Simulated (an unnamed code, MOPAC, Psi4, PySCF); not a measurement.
System: pyridine, C$_{5}$H$_{5}$N (charge 0, singlet). SMILES: n1ccccc1
Structure (B3LYP-D3(BJ)/def2-TZVP (unnamed code) minimum search):
```
C
H 1 1.0825
C 1 1.3880 2 120.72
H 3 1.0819 1 121.26 2 0.00
C 1 1.3880 2 120.72 3 180.00
H 5 1.0819 1 121.26 2 0.00
C 5 1.3902 6 120.25 1 -180.00
N 7 1.3330 5 123.50 6 180.00
C 8 1.3330 7 117.45 5 0.00
H 9 1.0850 8 116.19 7 -180.00
H 7 1.0850 8 116.19 9 -180.00
```

Quantity: vertical ionisation energy to the doublet, in eV. Terms: 6-311+G** with 5d; PM7 with its own dispersion and hydrogen-bond terms; no spin-orbit coupling; UHF or UKS for open shells; dispersion terms only where a functional's name holds one; six Cartesian d functions in 6-31G* and its kin unless marked 5d; frozen cores in correlated levels; non-relativistic; each state is the SCF solution reached for its charge and spin. Ab initio and DFT rows: single points at B3LYP-D3(BJ) geometries (unnamed code). Semi-empirical rows: differences of heats of formation at the shared geometry for vertical values. A UHF reference is markedly spin-contaminated in at least one set, which strains HF and MP2. The Hartree-Fock reference of c1ccncc1 is unstable towards a lower, spin-broken solution.

```tsv
level	program	vertical ionisation energy to the doublet (eV)
PM3	MOPAC	9.90
PM7	MOPAC	9.82
HF/6-31G*	unnamed code	8.15
PBE/6-31G*	unnamed code	9.11
PBE/6-311+G**	unnamed code	9.33
B3LYP/STO-3G	unnamed code	7.77
B3LYP/3-21G	unnamed code	9.21
B3LYP/6-31G*	unnamed code	9.34
B3LYP/6-311+G**	unnamed code	9.57
M06-2X/6-31G* (5d)	PySCF	9.73
wB97X-D/6-31G*	Psi4	9.44
MP2/6-31G*	unnamed code	9.74
MP2/6-311+G**	unnamed code	10.12
wB97M-V/def2-TZVPD	unnamed code	9.70
```

No value to compare with is used here. The 13 habitual levels span 7.77 (B3LYP/STO-3G) to 10.12 eV (MP2/6-311+G**); wB97M-V/def2-TZVPD gives 9.70.

The levels are drawn from those run, B3LYP/6-31G* more often than the rest, none by its result; runs whose electronic state is in doubt are left out.
